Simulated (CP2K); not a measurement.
**PM6 run of Si2H6S ((H3Si)2S)**

Aim: the energy difference between two shapes of Si2H6S ((H3Si)2S) at PM6, from 2 runs. 

Program for the calculation: CP2K 2026.2.

## (1) The structure to begin with

Si2H6S has 9 atoms, charge 0, and is taken as a singlet. The shape is that of a GFN2-xTB optimisation.

Bond lengths: Si1–S5 2.145 Å, S5–Si6 2.145 Å, Si1–H2 1.458 Å, Si1–H3 1.459 Å, Si1–H4 1.451 Å, Si6–H7 1.458 Å, Si6–H8 1.458 Å, Si6–H9 1.451 Å. Some angles: Si1–S5–Si6 104.1°, H2–Si1–S5 108.4°, H3–Si1–S5 108.4°, H4–Si1–S5 103.1°, S5–Si6–H7 108.4°, S5–Si6–H8 108.5°, S5–Si6–H9 103.2°, H2–Si1–H3 110.4°, H2–Si1–H4 113.0°, H3–Si1–H4 113.0°.

## (2) Energy and forces at PM6

File run.inp:

```
&GLOBAL
  PROJECT_NAME run
  RUN_TYPE ENERGY_FORCE
  PRINT_LEVEL MEDIUM
&END GLOBAL
&FORCE_EVAL
  METHOD QS
  &DFT
    CHARGE 0
    MULTIPLICITY 1
    # Quickstep
    &QS
      METHOD PM6
      EPS_DEFAULT 1.0E-10
      &SE
        &COULOMB
          CUTOFF [angstrom] 50
          RC_RANGE [angstrom] 0
        &END COULOMB
        &EXCHANGE
          CUTOFF [angstrom] 50
          RC_RANGE [angstrom] 0
        &END EXCHANGE
      &END SE
    &END QS
    &POISSON
      PERIODIC NONE
      POISSON_SOLVER ANALYTIC
    &END POISSON
    &SCF
      SCF_GUESS ATOMIC
      EPS_SCF 1.0E-06
      MAX_SCF 30
      &OT ON
        MINIMIZER DIIS
        PRECONDITIONER FULL_ALL
      &END OT
      &OUTER_SCF
        EPS_SCF 1.0E-06
        MAX_SCF 5
      &END OUTER_SCF
    &END SCF
    # extra output
    &PRINT
      &MOMENTS
        PERIODIC F
        REFERENCE COM
        MAX_MOMENT 1
      &END MOMENTS
      &MO_CUBES
        NLUMO 1
        NHOMO -1
        WRITE_CUBE F
      &END MO_CUBES
      &HIRSHFELD OFF
      &END HIRSHFELD
    &END PRINT
  &END DFT
  # atoms, cell and kinds
  &SUBSYS
    # box in angstrom
    &CELL
      ABC [angstrom] 16.2 16.7 15.1
      PERIODIC NONE
    &END CELL
    &COORD
      UNIT bohr
      Si     1.9607042    -2.4271453     0.6940775
      H      2.9375226    -0.9152133     2.7804485
      H      3.2772575    -1.7996051    -1.6447042
      H      1.9530508    -5.1165658     1.2304574
      S     -1.9736111    -1.5700412     0.2213247
      Si    -2.0194936     2.3804124    -0.6866131
      H     -0.5668989     2.7588301    -2.9974458
      H     -0.8787982     3.7710430     1.4015721
      H     -4.6897522     2.9182852    -0.9991171
    &END COORD
    &TOPOLOGY
      &CENTER_COORDINATES
      &END CENTER_COORDINATES
    &END TOPOLOGY
  &END SUBSYS
  &PRINT
    &FORCES ON
    &END FORCES
  &END PRINT
&END FORCE_EVAL
```

Command:

```
$ OMP_NUM_THREADS=1 cp2k.psmp -i run.inp -o run.out
```

The program printed:

```text
CP2K| version string:                                       CP2K version 2026.2
[...]
 GLOBAL| Method name                                                        CP2K
[...]
 GLOBAL| Run type                                                   ENERGY_FORCE
[...]
                             - Atoms:                                          9
[...]
                             - Spherical basis functions:                     33
[...]
 Number of electrons:                                                         20
[...]
     1 OT DIIS     0.15E+00    0.0     0.26692970       -11.1944469410 -1.12E+01
[...]
     9 OT DIIS     0.15E+00    0.0     0.00000048       -14.7970284739 -2.77E-10
  *** SCF run converged in     9 steps ***
  Core-core repulsion energy [eV]:                            754.45330477056234
  Core Hamiltonian energy [eV]:                              -584.44611929739995
  Two-electron integral energy [eV]:                        -1145.30961442433522
  Electronic energy [eV]:                                   -1157.10092650956767
  Total energy [eV]:                                         -402.64762173900522
  Atomic reference energy [eV]:                               401.91728684601668
  Heat of formation [kcal/mol]:                               -16.84192406744905
[...]
 SE_DIPOLE| Moment [Debye]         -1.65862564      -1.31660878       0.18349338
 SE_DIPOLE| Derivative [a.u.]       0.00000000       0.00000000       0.00000000
 *** WARNING in qs_scf_post_se.F:140 :: Printing of MO cube files not ***
 *** implemented for Semi-Empirical method.                           ***
 ENERGY| Total FORCE_EVAL ( QS ) energy [hartree]            -14.797028473888219
 FORCES| Atomic forces [hartree/bohr]
 FORCES|   Atom     x               y               z               |f|
 FORCES|      1 -1.22896405E-02  3.11765908E-03 -1.58333366E-03   1.27774022E-02
 FORCES|      2  5.41895211E-03  1.44773929E-03  5.09342004E-03   7.57653739E-03
 FORCES|      3  6.13103215E-03 -4.67520585E-04 -4.32037512E-03   7.51490332E-03
 FORCES|      4  4.49352335E-03 -8.88060623E-03  2.15896264E-03   1.01842054E-02
 FORCES|      5  2.41859982E-04  1.40805026E-04  1.01480092E-05   2.80045154E-04
 FORCES|      6  6.70969338E-04 -1.23678064E-02  2.93776346E-03   1.27296225E-02
 FORCES|      7  2.00842051E-03  4.40302831E-03 -5.87558036E-03   7.61202048E-03
 FORCES|      8  1.33323345E-03  6.47887692E-03  3.55224415E-03   7.50811535E-03
 FORCES|      9 -8.00835037E-03  6.12782457E-03 -1.97324916E-03   1.02750972E-02
 FORCES| Sum     6.24500451E-17  1.04083409E-16  4.85722573E-17
 FORCES| Total atomic force                                       1.30738779E-16
[...]
```

Run time: 0.56 s. Hardware: 1 thread of Arm Neoverse V1, shared host.

## (3) The distorted shape at the same level

File mol.inp:

```
&GLOBAL
   PROJECT mol
   RUN_TYPE ENERGY_FORCE
   PRINT_LEVEL MEDIUM
&END GLOBAL

&FORCE_EVAL
   METHOD QS
   &DFT
      CHARGE 0
      MULTIPLICITY 1
      # Quickstep
      &QS
         METHOD PM6
         EPS_DEFAULT 1.0E-10
         &SE
            &COULOMB
               CUTOFF [angstrom] 50
               RC_RANGE [angstrom] 0
            &END COULOMB
            &EXCHANGE
               CUTOFF [angstrom] 50
               RC_RANGE [angstrom] 0
            &END EXCHANGE
         &END SE
      &END QS
      &POISSON
         PERIODIC NONE
         POISSON_SOLVER ANALYTIC
      &END POISSON
      # SCF settings
      &SCF
         SCF_GUESS ATOMIC
         EPS_SCF 1.0E-06
         MAX_SCF 30
         &OT ON
            MINIMIZER DIIS
            PRECONDITIONER FULL_ALL
         &END OT
         &OUTER_SCF
            EPS_SCF 1.0E-06
            MAX_SCF 5
         &END OUTER_SCF
      &END SCF
      &PRINT
         &MOMENTS
            PERIODIC F
            REFERENCE COM
            MAX_MOMENT 1
         &END MOMENTS
         &MO_CUBES
            NLUMO 1
            NHOMO -1
            WRITE_CUBE F
         &END MO_CUBES
         &HIRSHFELD OFF
         &END HIRSHFELD
      &END PRINT
   &END DFT
   # atoms, cell and kinds
   &SUBSYS
      # vacuum box
      &CELL
         ABC [angstrom] 16.2 16.9 15
         PERIODIC NONE
      &END CELL
      &COORD
         UNIT bohr
         Si     2.0213267    -2.4937639     0.6852657
         H      3.0668403    -0.9795641     2.7322076
         H      3.3424002    -1.8782498    -1.7653066
         H      1.8982393    -5.3035579     1.2910477
         S     -2.0550280    -1.5950498     0.1666531
         Si    -2.0235112     2.1894783    -0.7914986
         H     -0.4165731     2.6417710    -2.9280739
         H     -0.8338946     3.9357496     1.3323741
         H     -4.6068065     2.8792056    -0.8310165
      &END COORD
      &TOPOLOGY
         &CENTER_COORDINATES
         &END CENTER_COORDINATES
      &END TOPOLOGY
   &END SUBSYS
   &PRINT
      &FORCES ON
      &END FORCES
   &END PRINT
&END FORCE_EVAL
```

Command:

```
$ OMP_NUM_THREADS=1 cp2k.psmp -i mol.inp -o mol.out
```

The program printed:

```text
CP2K| version string:                                       CP2K version 2026.2
[...]
 GLOBAL| Method name                                                        CP2K
[...]
 GLOBAL| Run type                                                   ENERGY_FORCE
[...]
                             - Atoms:                                          9
[...]
                             - Spherical basis functions:                     33
[...]
 Number of electrons:                                                         20
[...]
     1 OT DIIS     0.15E+00    0.0     0.26563431       -11.2341432285 -1.12E+01
[...]
     9 OT DIIS     0.15E+00    0.0     0.00000081       -14.7871042898 -3.84E-10
  *** SCF run converged in     9 steps ***
  Core-core repulsion energy [eV]:                            749.69488395260021
  Core Hamiltonian energy [eV]:                              -583.27168297908565
  Two-electron integral energy [eV]:                        -1137.60154386217164
  Electronic energy [eV]:                                   -1152.07245491017147
  Total energy [eV]:                                         -402.37757095757132
  Atomic reference energy [eV]:                               401.91728684601668
  Heat of formation [kcal/mol]:                               -10.61440461174534
[...]
 SE_DIPOLE| Moment [Debye]         -2.20623223      -0.23965378       0.17571352
 SE_DIPOLE| Derivative [a.u.]       0.00000000       0.00000000       0.00000000
 *** WARNING in qs_scf_post_se.F:140 :: Printing of MO cube files not ***
 *** implemented for Semi-Empirical method.                           ***
 ENERGY| Total FORCE_EVAL ( QS ) energy [hartree]            -14.787104289879711
 FORCES| Atomic forces [hartree/bohr]
 FORCES|   Atom     x               y               z               |f|
 FORCES|      1 -2.04347131E-02 -1.13922520E-02 -1.26347784E-02   2.65894439E-02
 FORCES|      2  3.89806987E-03  1.91133897E-03  5.66548178E-03   7.13763611E-03
 FORCES|      3 -1.74639820E-03 -4.48437640E-03  8.36698935E-03   9.65225617E-03
 FORCES|      4  5.06417358E-03  1.22433349E-02 -2.65339935E-03   1.35124251E-02
 FORCES|      5  1.79687919E-02 -2.42399991E-02  7.85324620E-03   3.11789755E-02
 FORCES|      6  2.41469165E-02  3.45446872E-02  3.77579096E-02   5.65868247E-02
 FORCES|      7  1.90412130E-03  3.15320912E-03 -1.55417208E-02   1.59722726E-02
 FORCES|      8 -1.09614768E-02 -1.88745728E-02 -1.98730212E-02   2.95184763E-02
 FORCES|      9 -1.98394851E-02  7.13863010E-03 -8.94070726E-03   2.29019967E-02
 FORCES| Sum     2.22044605E-16 -1.24900090E-16  8.32667268E-17
 FORCES| Total atomic force                                       2.68024601E-16
[...]
```

Run time: 0.54 s. Hardware: 1 thread of Arm Neoverse V1, shared host.

## (4) Results

Level: PM6.

```
                                                  quantity           value
                                 first shape: total energy    -14.79703 Eh
                                first shape: dipole moment          2.13 D
    first shape: heat of formation at this unrelaxed shape  -16.8 kcal/mol
                     first shape: largest force on an atom      0.657 eV/Å
                             distorted shape: total energy    -14.78710 Eh
                            distorted shape: dipole moment          2.23 D
distorted shape: heat of formation at this unrelaxed shape  -10.6 kcal/mol
                 distorted shape: largest force on an atom      2.910 eV/Å
                    energy change with the atoms displaced        0.270 eV
```

**Reading.** With the atoms displaced the energy rises by 0.27 eV (26.1 kJ/mol). The first shape isn't relaxed at this level, so the change isn't measured from a minimum. The largest force (first shape) is 0.66 eV/Å: the shape isn't a stationary point for this species at this level.
